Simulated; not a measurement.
The input, for the program:

```yaml
crystal:
  periodic: [false, false, false]
  atoms:
    - {symbol: Ge, position_ang: [0.000000, -0.039179, 0.691027]}
    - {symbol: Cl, position_ang: [0.000000, 0.042088, -1.455820]}
    - {symbol: H, position_ang: [0.000000, 1.343123, 1.405821]}
basis:
  gaussian: {orbitals: cc-pVDZ}
magnetization: {spin_polarized: false, initial_magnetization: 4}
correlation: {method: ccsdtq, electrons: outside_noble_gas}
```

```sh
$ dft run in.yaml --threads 2 --pin off --events-out ev --progress --plain --max-ram 23808MiB --backend cuda --devices 0, --max-vram 18GiB
```

The program prints:

```
981 factors; integrals over basis functions are off by at most 1.6e-7 eV
mean field evaluation 1: about -68983.5888 eV, gradient 1.1e1 eV
mean field evaluation 2: about -68983.6293 eV, gradient 1.1e1 eV
mean field evaluation 4: about -68984.7284 eV, gradient 1.6e0 eV
mean field evaluation 8: about -68984.8096 eV, gradient 4.8e-1 eV
mean field evaluation 16: about -68984.8327 eV, gradient 3.9e-6 eV
mean field evaluation 32: about -68984.8426 eV, gradient 2.8e-3 eV
mean field evaluation 64: about -68984.8327 eV, gradient 1.3e-5 eV
mean field evaluation 96: about -68983.1198 eV, gradient 2.1e0 eV
mean field evaluation 128: about -68984.7260 eV, gradient 1.4e0 eV
mean field evaluation 160: about -68984.8319 eV, gradient 3.0e-1 eV
...
mean field -68984.84257207 eV, -2535.1462049178 hartree, gradient 1.6e-9 eV, S^2 6.000000; 15 other end points of the search recorded, 0 dependent functions left out
...
determinant -68984.84257207 eV, -2535.1462049178 hartree, with singles and doubles -68990.53857494 eV, -2535.3555291623 hartree
determinant -68984.83273312 eV, -2535.1458433433 hartree, with singles and doubles -68990.55284931 eV, -2535.3560537360 hartree
determinant -68983.68689205 eV, -2535.1037344604 hartree, with singles and doubles -68989.72407441 eV, -2535.3255968202 hartree
determinant -68982.64115456 eV, -2535.0653043165 hartree, with singles and doubles -68988.31686310 eV, -2535.2738827583 hartree
determinant -68982.51178637 eV, -2535.0605501231 hartree, with singles and doubles -68988.16221090 eV, -2535.2681993948 hartree
determinant -68984.84257207 eV, -2535.1462049178 hartree, with singles and doubles -68990.53912986 eV, -2535.3555495552 hartree
determinant -68984.83273312 eV, -2535.1458433433 hartree, with singles and doubles -68990.55849416 eV, -2535.3562611803 hartree
19 core orbitals not correlated: weight in the atoms' cores, before any rotation towards them, 0.997 or more for the frozen orbitals, at most 0.002 for the correlated occupied ones
reference -68984.83273312 eV, -2535.1458433433 hartree; 8, 4 occupied and 23, 27 virtual orbitals, 981 factors
second order -4.79984746 eV of doubles, -0.10548416 eV of singles
...
cycle  16  -5.88012428 eV  change    4.0e-5 eV  update   6.0e-5
cycle  17  -5.88007078 eV  change    5.4e-5 eV  update   3.7e-5
cycle  18  -5.88007373 eV  change   -2.9e-6 eV  update   2.6e-5
cycle  19  -5.88008722 eV  change   -1.3e-5 eV  update   1.8e-5
cycle  20  -5.88009849 eV  change   -1.1e-5 eV  update   1.1e-5
cycle  21  -5.88010044 eV  change   -2.0e-6 eV  update   7.4e-6
cycle  22  -5.88009898 eV  change    1.5e-6 eV  update   4.7e-6
cycle  23  -5.88009821 eV  change    7.7e-7 eV  update   2.8e-6
cycle  24  -5.88009755 eV  change    6.6e-7 eV  update   2.0e-6
cycle  25  -5.88009739 eV  change    1.6e-7 eV  update   1.2e-6
Total energy: -68990.71283051 eV, -2535.3619329365 hartree
```

Ran on 2 threads of AMD EPYC 7R13 with a shared H100 80 GB, shared host: 95 s wall, 0.93 GiB peak host memory.
